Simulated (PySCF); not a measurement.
# PH2 (SMILES [PH2]) at UMP2/6-31G(d) (spherical functions)

Aim: the vertical ionisation energy of PH2 at UMP2/6-31G* (spherical functions), from 2 runs. The job is set up through a Python script.

Program for the calculation: PySCF 2.14.0.

4 further runs of the same task are left out: 4 set aside as unsound or not needed.

### Step 1. The system as given

PH2 has 3 atoms, charge 0, and is taken as a doublet. SMILES: `[PH2]`. The shape is that of a PBE0-D4/def2-TZVP optimisation.

Bond lengths: P1–H2 1.424 Å, P1–H3 1.424 Å. Angles: H2–P1–H3 91.5°.

### Step 2. The energy at UMP2/6-31G(d) (spherical functions)

File input.py:

```python
from pyscf import gto, mp

molecule = gto.M(
    atom='P 0.525730 -0.309370 0.258210; H 0.114640 1.051490 0.176750; H -0.640370 -0.742120 -0.434970',
    verbose=3,
    spin=1,
    max_memory=1860,
    basis='6-31g*',
)

mf = molecule.UHF()
mf.conv_tol = 1e-10
mf.kernel()
if not mf.converged:
    mf = mf.newton().run(mf.mo_coeff, mf.mo_occ)

pt = mp.MP2(mf, frozen=5).run()
etot = pt.e_tot
print('E(%s) = %.9f' % ('MP2', etot))
```

Launch:

```sh
OMP_NUM_THREADS=1 python input.py
```

Output:

```text
converged SCF energy = -341.847953940515  <S^2> = 0.76270131  2S+1 = 2.0126612
E(UMP2) = -341.933094603813  E_corr = -0.0851406632975164
E(SCS-UMP2) = -341.937540313459  E_corr = -0.0895863729435178
E(MP2) = -341.933094604
```

It took 1 s on 1 thread of Arm Neoverse V1, shared host; peak memory 0.12 GiB.

### Step 3. The singlet cation

File input.py:

```python
from pyscf import gto, scf, mp

molecule = gto.Mole()
molecule.atom = '''
P      0.993486    -0.584625     0.487946
H      0.216638     1.987028     0.334009
H     -1.210124    -1.402404    -0.821974
'''
molecule.spin = 0
molecule.verbose = 4
molecule.charge = 1
molecule.unit = 'bohr'
molecule.basis = '6-31g*'
molecule.max_memory = 1860
molecule.build()

calc0 = scf.RHF(molecule)
calc0.conv_tol = 1e-10
calc0.kernel()
if not calc0.converged:
    calc0 = calc0.newton().run(calc0.mo_coeff, calc0.mo_occ)

pt = mp.MP2(calc0, frozen=5).run()
e_final = pt.e_tot
print(f'total energy: {e_final:.8f} hartree')
```

Launch:

```sh
OMP_NUM_THREADS=1 python input.py
```

Output:

```text
PySCF version 2.14.0

[INPUT] num. atoms = 3
[INPUT] num. electrons = 16
[INPUT] charge = 1
[INPUT] spin (= nelec alpha-beta = 2S) = 0
[INPUT] symmetry False subgroup None
[INPUT] Mole.unit = bohr
[INPUT] Symbol           X                Y                Z      unit          X                Y                Z       unit  Magmom
[INPUT]  1 P      0.525730150568  -0.309370226934   0.258209903360 AA    0.993486000000  -0.584625000000   0.487946000000 Bohr   0.0
[INPUT]  2 H      0.114639892619   1.051489935060   0.176749951042 AA    0.216638000000   1.987028000000   0.334009000000 Bohr   0.0
[INPUT]  3 H     -0.640370043187  -0.742120237303  -0.434969908769 AA   -1.210124000000  -1.402404000000  -0.821974000000 Bohr   0.0

nuclear repulsion = 11.4083845145688
number of shells = 12
number of NR pGTOs = 59
number of NR cGTOs = 22
basis = 6-31g*
ecp = {}

******** <class 'pyscf.scf.hf.RHF'> ********
method = RHF
initial guess = minao
damping factor = 0
level_shift factor = 0
DIIS = <class 'pyscf.scf.diis.CDIIS'>
diis_start_cycle = 1
diis_space = 8
diis_damp = 0
SCF conv_tol = 1e-10
SCF conv_tol_grad = None
SCF max_cycles = 50
direct_scf = True
direct_scf_tol = 1e-13
Set gradient conv threshold to 1e-05
Initial guess from minao.
init E= -341.53829424117
  HOMO = -0.324786033027252  LUMO = -0.180666144469015  gap/eV = 3.92170
cycle= 1 E= -341.460205967131  delta_E= 0.0781  |g|= 0.307  |ddm|= 1.44
  HOMO = -0.774634343748509  LUMO = -0.373841486468886  gap/eV = 10.90613
cycle= 2 E= -341.503582834138  delta_E= -0.0434  |g|= 0.0479  |ddm|= 0.623
  HOMO = -0.728317035570717  LUMO = -0.313980472235227  gap/eV = 11.27467
cycle= 3 E= -341.504411037559  delta_E= -0.000828  |g|= 0.0107  |ddm|= 0.0612
  HOMO = -0.72928708961838  LUMO = -0.31403747983055  gap/eV = 11.29952
cycle= 4 E= -341.504487903673  delta_E= -7.69e-05  |g|= 0.0022  |ddm|= 0.0234
  HOMO = -0.729583461104721  LUMO = -0.314316183173373  gap/eV = 11.30000
cycle= 5 E= -341.504491688628  delta_E= -3.78e-06  |g|= 0.000284  |ddm|= 0.00604
  HOMO = -0.729651411259794  LUMO = -0.314348889857595  gap/eV = 11.30096
cycle= 6 E= -341.504491755797  delta_E= -6.72e-08  |g|= 4.95e-05  |ddm|= 0.000756
  HOMO = -0.729646556745262  LUMO = -0.314344112236506  gap/eV = 11.30096
cycle= 7 E= -341.504491757833  delta_E= -2.04e-09  |g|= 5.44e-06  |ddm|= 0.000147
  HOMO = -0.729646971885229  LUMO = -0.314344437156002  gap/eV = 11.30096
cycle= 8 E= -341.504491757858  delta_E= -2.54e-11  |g|= 7.8e-07  |ddm|= 1.94e-05
  HOMO = -0.729646887308706  LUMO = -0.314344338546057  gap/eV = 11.30096
Extra cycle  E= -341.504491757859  delta_E= -6.25e-13  |g|= 2.66e-07  |ddm|= 2.22e-06
converged SCF energy = -341.504491757859

******** <class 'pyscf.mp.mp2.RMP2'> ********
nocc = 3, nmo = 17
frozen orbitals 5
E(RMP2) = -341.58414533632  E_corr = -0.0796535784618211
E(SCS-RMP2) = -341.592162913603  E_corr = -0.0876711557448096
E_corr(same-spin) = -0.00913054431851044
E_corr(oppo-spin) = -0.0705230341433107
total energy: -341.58414534 hartree
```

Run time: 0.83 s. Hardware: 1 thread of Arm Neoverse V1, shared host; peak memory 0.12 GiB.

### Step 4. What came out

Level: UMP2/6-31G* (spherical functions), 5 core orbitals frozen.

| quantity | value |
| --- | --- |
| doublet PH2: total energy | -341.93309 Eh |
| doublet PH2: dipole moment (Hartree–Fock density) | 0.80 D |
| doublet PH2: HOMO energy (Hartree–Fock orbitals) (highest over α and β) | -10.21 eV |
| doublet PH2: LUMO energy (Hartree–Fock orbitals) (lowest over α and β) | 1.10 eV |
| doublet PH2: correlation energy (5 core orbitals frozen) | -85.1 mEh |
| doublet PH2: ⟨S²⟩ of the reference determinant | 0.763 |
| singlet cation: total energy | -341.58415 Eh |
| singlet cation: HOMO energy (Hartree–Fock orbitals) | -19.85 eV |
| singlet cation: LUMO energy (Hartree–Fock orbitals) | -8.55 eV |
| singlet cation: HOMO–LUMO gap (Hartree–Fock orbitals) | 11.30 eV |
| singlet cation: correlation energy (5 core orbitals frozen) | -79.7 mEh |
| vertical ionisation energy (to the singlet cation) | 9.495 eV |

**Reading.** The vertical ionisation energy comes to 9.50 eV (916 kJ/mol). Only the singlet of the ionised species was computed; a triplet could lie lower. Mulliken charges (doublet PH2) of the mean-field density run from -0.04 on H2 to +0.08 on P1. Mulliken charges (singlet cation) of the mean-field density run from +0.09 on H2 to +0.83 on P1.
